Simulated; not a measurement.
Basis-set series for C3H5NO (`CC(O)C#N`). The species carries charge 0 and has multiplicity 1. The structure was optimised at the PBE0-D4/def2-TZVP level. It is one conformer, not always the lowest.

| functional | basis | functions | energy (Eh) | HOMO (eV) | LUMO (eV) |
| --- | --- | --- | --- | --- | --- |
| PBE0-D4 | def2-TZVPP | 225 | -247.09544 | -8.96 | 0.07 |
| PBE0-D4 | def2-QZVPP | 435 | -247.10889 | -9.00 | -0.11 |
| ωB97M-V | def2-TZVPP | 225 | -247.28862 | -11.40 | 1.80 |
| ωB97M-V | def2-QZVPP | 435 | -247.30147 | -11.44 | 1.30 |

**Question.** Give the rows for def2-SVP. (Best estimate.)

**Answer.** The program gave:
| functional | basis | functions | energy (Eh) | HOMO (eV) | LUMO (eV) |
| --- | --- | --- | --- | --- | --- |
| PBE0-D4 | def2-SVP | 95 | -246.81007 | -8.72 | 0.42 |
| ωB97M-V | def2-SVP | 95 | -246.99198 | -11.14 | 2.51 |

Positive LUMOs are unbound and depend on the basis.

Wall-clock times of runs on this molecule (10 atoms): PBE0-D4/def2-SVP single point, 1.2 s; PBE0-D4/def2-TZVP vibrational analysis, 3 min. They ran on 2 threads of Arm Neoverse V1. The hosts were shared, so the times are rough. The program was a development build.
